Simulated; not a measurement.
System: chalcopyrite AgAlS2. Method: PBE0 (PAW).

The input as run:

Input:
```yaml
crystal:
  lattice:
    - [-2.86, 2.86, 5.065]
    - [2.86, -2.86, 5.065]
    - [2.86, 2.86, -5.065]
  atoms:
    - { symbol: Al, position: [0.5, 0.5, 0.0] }
    - { symbol: Al, position: [0.25, 0.75, 0.5] }
    - { symbol: Ag, position: [0.0, 0.0, 0.0] }
    - { symbol: Ag, position: [0.75, 0.25, 0.5] }
    - { symbol: S, position: [0.875, 0.8372154506, 0.4622154506] }
    - { symbol: S, position: [0.1627845494, 0.625, 0.0377845494] }
    - { symbol: S, position: [0.375, 0.4127845494, 0.5377845494] }
    - { symbol: S, position: [0.5872154506, 0.125, 0.9622154506] }
basis:
  ecutwfc: 460
  ecutrho_ratio: 4
  xc_grid: 2
kpoints:
  mp_grid: { grid: [6, 6, 6] }
hamiltonian:
  xc: pbe0
  dispersion: none
  pseudopotentials: { kind: paw }
scf:
  occupations: { method: fermi_dirac, width: 0.01 }
  convergence: { dr2_threshold: 0.0000000008 }
output:
  forces: true
  stress: true
  eigenvalues: true
```

Output (set-up and result lines):

```
WARN output.stress: scf.exx.energy_threshold = 1e-6 eV is looser than the 8e-8 eV advised for a stress under a hybrid functional (1e-8 eV for each atom of the …
Crystal: 8 atoms, lattice volume = 165.719 Å³
Basis set: ecut = 460 eV, 3705 PW (Γ), exchange–correlation on 96×96×96 points (8 copies of the dense FFT grid, shifted against one another)
Bands: 42, of which v1, the nominal top of the filled ones, is band 34 counted from 1 (33 counted from 0)
Symmetry: 8 space group operations
Space group: I-42d (ITA 122), of the structure as read, at distance tolerance 5.5e-5 Å
k-points: 30 of 216 (time reversal used)
Functional: x = pbe(κ = 0.804, μ = 0.2195149727645171), c = pbe(β = 0.06672455060314922), warm-up for x = 0.75 pbe(κ = 0.804, μ = 0.2195149727645171) + 0.25 exact, c = pbe(β = 0.06672455060314922)
SCF iter   1: F=—  HF=-19870.395071 eV  |F-HF|=—  |Δ(HF+E_count)|=         —  Δρ=1.20e-3  dr2=1.37e-3
SCF iter   2: F=—  HF=-19870.394871 eV  |F-HF|=—  |Δ(HF+E_count)|=   2.00e-4  Δρ=5.10e-4  dr2=3.86e-4
  ...
Crystal: 8 atoms, lattice volume = 165.719 Å³
Initial density: handed on by an earlier stage of this run
Functional: x = 0.75 pbe(κ = 0.804, μ = 0.2195149727645171) + 0.25 exact, c = pbe(β = 0.06672455060314922)
Crystal: 8 atoms, lattice volume = 165.719 Å³
SCF iter   5: F=—  HF=-19880.473646 eV  |F-HF|=—  |Δ(HF+E_count)|=   3.35e-8  Δρ=1.14e-6  dr2=2.38e-9
SCF iter   6: F=-19880.473646 eV  HF=-19880.473646 eV  |F-HF|=2.55e-11  |Δ(HF+E_count)|=  7.68e-10  Δρ=1.45e-7  dr2=3.41e-10
SCF 3 converged in 6 iterations: F = -19880.473646 eV  dr2 = 3.41e-10
Free energy (F): -19880.473647 eV
Internal energy: -19880.473647 eV  (E = F + TS)
E sigma→0 (E₀):  -19880.473647 eV
Fermi energy:    7.570016 eV
--- Forces (eV/Å), atoms counted from 1 ---
  atom   1  Al     0.00000000    -0.00000000    -0.00000000
  atom   2  Al     0.00000000     0.00000000    -0.00000000
  atom   3  Ag     0.00000000     0.00000000    -0.00000000
  atom   4  Ag     0.00000000    -0.00000000     0.00000000
  atom   5  S     -0.44387637    -0.00000000    -0.00000000
  atom   6  S     -0.00000000     0.44387637     0.00000000
  atom   7  S      0.44387637     0.00000000     0.00000000
  atom   8  S      0.00000000    -0.44387637     0.00000000
--- Stress (GPa, compression-positive) ---
        1.431051       0.000000       0.000000
        0.000000       1.431051      -0.000000
        0.000000      -0.000000       2.038929
  P = ⅓ Tr σ = 1.6337 GPa (16.337 kbar)
```

The PAW data were made under PBE.

Note: cell and atoms aren't relaxed at this level (largest force 0.44 eV/Å, pressure 1.6 GPa).

The result took around 13 core-minutes (rough).
